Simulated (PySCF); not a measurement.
Species: nitroaniline, C6H6N2O2.
Bonds: N1–C2, C2–C3 (aromatic), C3–C4 (aromatic), C4–C5 (aromatic), C5–N6, N6–O7 (double), N6–O8, C5–C9 (aromatic), C9–C10 (aromatic), C2–C10 (aromatic). Hydrogens: H11, H12 on N1; H13 on C3; H14 on C4; H15 on C9; H16 on C10.

Level: wB97X-D/def2-SVPD in PySCF, non-relativistic, on one gas-phase PBE0-D3(BJ)/def2-SVP geometry that isn't relaxed in the solvent. The solvent is an IEF-PCM continuum (Bondi radii, 1.10 Å for H, scaled by 1.2), and excitations are vertical TDDFT with non-equilibrium linear response and a frozen core. The model holds no explicit solvent molecules, cavitation or dispersion.

| run | E − E(gas) (kJ/mol) | HOMO (eV) | HOMO–LUMO gap (eV) | dipole (D) | lowest singlet (eV) | static polarisability (au) |
| --- | --- | --- | --- | --- | --- | --- |
| gas | 0.00 | -8.43 | 7.97 | 7.32 | 4.12 | 101.0 |
| P | -46.81 | -8.14 | 7.43 | 10.05 | 3.89 | 152.7 |
| Q | -33.33 | -8.20 | 7.58 | 9.23 | 4.01 | 134.7 |

Question: The runs were made in chloroform and dimethylsulfoxide. Which run belongs to which solvent?

Answer: P = dimethylsulfoxide, Q = chloroform. The dielectric constants are 4.711 (chloroform), 46.83 (dimethylsulfoxide), and the energy falls further as ε rises. The optical constants n² used for the excitations are 2.09, 2.19 in the same order. In this model the ground state sees the solvent through ε alone.

Question: How constant is the ratio of the lowering to (ε − 1)/(2ε + 1)?

Answer: 
```
          solvent  (ε − 1)/(2ε + 1)  E − E(gas) (kJ/mol)  ratio (kJ/mol)  polarisation term (kJ/mol)
       chloroform             0.356               -33.33           -93.6                      -39.07
dimethylsulfoxide             0.484               -46.81           -96.7                      -58.42
```

The ratio changes by +3.3 % in size from chloroform to dimethylsulfoxide. The polarisation term is half the interaction of the solute with the induced surface charges.

The run took 59 s on one thread, Arm Neoverse V1 (aarch64), shared host, and the process peaked at 1.3 GiB of memory. This is the whole response run at wB97X-D/def2-SVPD in dimethylsulfoxide, SCF included.

Conformer computed: `[NH2:1][c:2]1[cH:3][cH:4][c:5]([N+:6](=[O:7])[O-:8])[cH:9][cH:10]1`: C4–C5–N6–O7 180°, H–N1–C2–C3 -170°, H–N1–C2–C3 -11°.

wB97X-D is run here without its empirical dispersion term; that term would change no orbital, density or response property at a fixed geometry.
